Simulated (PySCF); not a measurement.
Species: C₃H₃N.
Structure used (PBE0-D3(BJ)/def2-TZVP), in Å, numbered top down from 1:
```xyz
7
C3H3N angstrom
C      2.4889   -0.1961    0.1237
N      1.3534    0.0786    0.0832
C      0.0365    0.4611    0.0437
C     -0.9611   -0.3988   -0.1070
H     -0.1221    1.5288    0.1455
H     -1.9811   -0.0411   -0.1319
H     -0.7806   -1.4612   -0.2071
```

Computed with PySCF at wB97X-D/pcSseg-2, non-relativistic, on one gas-phase PBE0-D3(BJ)/def2-TZVP geometry that isn't relaxed in the solvent. The solvent is an IEF-PCM continuum (Bondi radii, 1.10 Å for H, scaled by 1.2). The model holds no explicit solvent molecules, cavitation or dispersion.

Gas phase at wB97X-D/pcSseg-2: HOMO -10.05 eV, LUMO 0.39 eV, dipole 3.51 D.

Problem. What does the continuum do to the energy, the frontier levels and the dipole at wB97X-D/pcSseg-2 in chloroform?

Solution. 
```
   solvent      ε  E(solvent) − E(gas) (kJ/mol)  polarisation term (kJ/mol)  distortion of the solute (kJ/mol)  HOMO (eV)  LUMO (eV)  dipole (D)
chloroform  4.711                        -14.03                      -16.28                               2.25      -9.88       0.50        4.26
```

Polarisation term: ½ Σ q·V over the induced surface charges. Distortion: the rise of the solute's own energy as its density leaves the gas-phase optimum.

Problem. Which radius a makes the point-dipole formula ΔE = −[(ε − 1)/(2ε + 1)]·μ²/a³ give the value in chloroform, with the gas-phase dipole?

Solution. μ = 1.381 au and |ΔE| = 0.00534 Eh give a = 2.66 Å; the farthest nucleus lies 2.49 Å from the centroid of the nuclei. The formula assumes a rigid point dipole at the centre of a sphere.

Problem. Give the dipole vector in the frame of the coordinates (D, pointing from negative to positive charge), gas and chloroform.

Solution. Gas (-3.43, 0.71, -0.13), solvent (-4.18, 0.83, -0.17). Its length changes by +21 % and its direction by less than 1°.

wB97X-D is run here without its empirical dispersion term; that term would change no orbital, density or response property at a fixed geometry.

Of two timed runs behind this (wB97X-D/pcSseg-2 NMR shielding; inputs of 7 atoms), the shorter took 12 s of wall time and the longer 13 s, on one thread of Arm Neoverse V1. The hosts were shared, so the times are rough.
